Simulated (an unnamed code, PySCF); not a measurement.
Stretching the C1–H3 bond in C2H4 (SMILES C=C) (multiplicity 1 held, fragments rigid). Energies count from the point at 1.083 Å.
Geometry at that point (charge 0, multiplicity 1):
```xyz
6

C     -0.66203    -0.00498    -0.01849
C      0.66203     0.00498     0.01849
H     -1.23919     0.91177    -0.00780
H     -1.22385    -0.93029    -0.06098
H      1.23919    -0.91177     0.00780
H      1.22385     0.93029     0.06098
```

Restricted levels (R-, RO-) in cc, def2 and unpolarised 6-31G sets keep to the state of the molecule at rest. U- levels take the lowest unrestricted solution at each point, which mixes spins at long bonds. Curves can end on different states.

Rows in 6-31G* carry no dispersion term and start afresh at each structure (6-31G* with six Cartesian d functions). MP2/6-31G* freezes PySCF's default core.

The values were computed with the unnamed code (Gaussian basis) for Hartree–Fock, density functionals and correlated methods; PySCF for 6-31G* rows. Each number belongs to the level named beside it.

Problem. Predict the energy at R = 3.467 Å from R-PBE/cc-pVTZ.

Solution. 142.9 kcal/mol

Problem. What energy at R = 3.467 Å does U-HF/cc-pVTZ give?

Solution. 92.4 kcal/mol

Problem. What energy at R = 3.467 Å does R-MP2/6-31G* give?

Solution. 145.7 kcal/mol

Doubts at one or more of the structures used: a spin-contaminated determinant (U-HF/cc-pVTZ); a restricted determinant that unrestricted orbitals would lower (R-PBE/cc-pVTZ, R-MP2/6-31G*).

The unnamed code is a first-principles code.
